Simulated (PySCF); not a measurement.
Identify the unknown among the candidates.

All candidates are C4H6O.

| technique | computed result |
| --- | --- |
| 13C NMR | chemical shifts (computed TMS as zero) by class: 213.8 (1 C), 48.6 (2 C), 10.1 (1 C) ppm [GIAO PBE0/pcSseg-1] |
| Rotational structure | rotational constants A, B, C: 11.146, 4.862, 3.614 GHz [GFN2-xTB] |
| NMR, other nuclei | isotropic shieldings of nuclei other than C and H, by class: -348 (1 O) ppm [GIAO PBE0/pcSseg-1] |
| Couplings | largest of the computed one-bond spin–spin couplings (means over like bonds): 13C–1H +143.0 (×2), 13C–1H +138.6 (×4), 17O–13C +35.0, 13C–13C +32.0 (×2), 13C–13C +30.6 (×2) Hz [B3LYP/pcJ-1, spin–dipole term left out] |
| Dipole | 2.93 D [PBE0/pcSseg-1] |
| 1H NMR | chemical shifts (computed TMS as zero) by class: 3.12 (4 H), 1.88 (2 H) ppm [GIAO PBE0/pcSseg-1] |

The electronic properties come from PySCF, for the isolated species, density fitting. Levels stand in brackets. Geometry: GFN2-xTB; no solvent, vibrations or thermal averaging. NMR values are class means; diastereotopic atoms form classes of their own.

Task: Which candidate is it?
A. `C=COC=C`
B. `C=CC(C)=O`
C. `OCC1C=C1`
D. `C=C[C@@H]1CO1`
E. `O=C1CCC1`

Result: E. It is `O=C1CCC1`. Numbering: `[O:1]=[C:2]1[CH2:3][CH2:4][CH2:5]1`. Its formula, C4H6O, gives 2 degrees of unsaturation: 1 ring and 1 π bond in the structure found. 4 carbons fall into 3 classes; from least to most shielded: ketone carbonyl carbon [C2] (213.8 ppm), sp3 carbon next to a carbonyl [C3/C5] (48.6 ppm, 2 C), four-membered-ring carbon [C4] (10.1 ppm). Hydrogen classes from least to most shielded: 4 H on 2 like atoms (sp3 carbon next to a carbonyl), C3/C5 (3.12 ppm), 2 H on a four-membered-ring carbon, C4 (1.88 ppm). The other shieldings belong to: -348 ppm, ketone oxygen [O1]. The couplings run between: +143.0 Hz, four-membered-ring carbon [C4] and its hydrogen (with 1 like pair); +138.6 Hz, sp3 carbon next to a carbonyl [C3] and its hydrogen (with 3 like pairs); +35.0 Hz, ketone oxygen [O1] and ketone carbonyl carbon [C2]; +32.0 Hz, ketone carbonyl carbon [C2] and sp3 carbon next to a carbonyl [C3] (with 1 like pair); +30.6 Hz, sp3 carbon next to a carbonyl [C3] and four-membered-ring carbon [C4] (with 1 like pair). The optimised geometry has point group C2v and is an asymmetric top.

The others, at the same levels:
- `C=CC(C)=O` fails: it has 4 carbon classes against 3; its computed 13C shifts are 201.6 (1 C), 147.0 (1 C), 135.8 (1 C), 26.7 (1 C) ppm, 1H shifts are 6.39 (1 H), 6.36 (1 H), 6.28 (1 H), 2.33 (3 H) ppm and rotational constant A is 9.088 GHz (against 11.146 GHz).
- `C=COC=C` fails: it has 2 carbon classes against 3; its computed 13C shifts are 157.8 (2 C), 96.4 (2 C) ppm, 1H shifts are 6.52 (2 H), 4.84 (2 H), 4.39 (2 H) ppm and rotational constant A is 35.569 GHz (against 11.146 GHz).
- `C=C[C@@H]1CO1` fails: it has 4 carbon classes against 3; its computed 13C shifts are 148.9 (1 C), 124.1 (1 C), 52.6 (1 C), 46.2 (1 C) ppm, 1H shifts are 5.82 (1 H), 5.78 (1 H), 5.56 (1 H), 2.98 (1 H), 2.72 (1 H), 2.33 (1 H) ppm and rotational constant A is 17.976 GHz (against 11.146 GHz).
- `OCC1C=C1` fails: its computed 13C shifts are 124.9 (2 C), 78.5 (1 C), 22.1 (1 C) ppm, 1H shifts are 7.57 (2 H), 3.67 (2 H), 1.84 (1 H), 0.31 (1 H) ppm and rotational constant A is 15.397 GHz (against 11.146 GHz).

Each candidate is one conformer, not necessarily the lowest. The conformers computed, where there is a choice (atom-mapped SMILES and torsion angles):
- `[CH2:1]=[CH:2][C:3]([CH3:4])=[O:5]`: C1–C2–C3–C4 0°
- `[CH2:1]=[CH:2][O:3][CH:4]=[CH2:5]`: C1–C2–O3–C4 180°, C2–O3–C4–C5 180°
- `[CH2:1]=[CH:2][C@@H:3]1[CH2:4][O:5]1`: C1–C2–C3–C4 -142°
- `[OH:1][CH2:2][CH:3]1[CH:4]=[CH:5]1`: O1–C2–C3–C4 -92°, H–O1–C2–C3 53°

Run times: 9 timed runs behind this (inputs of 11 atoms) took 6.3 to 34 s of wall time each (median 15 s), on one thread (processor not recorded). For example: PBE0/pcSseg-1 NMR shielding (5 runs), 6.3 to 25 s each; B3LYP/pcJ-1 indirect spin-spin coupling, 12 s. Each time covers all that its run computed.
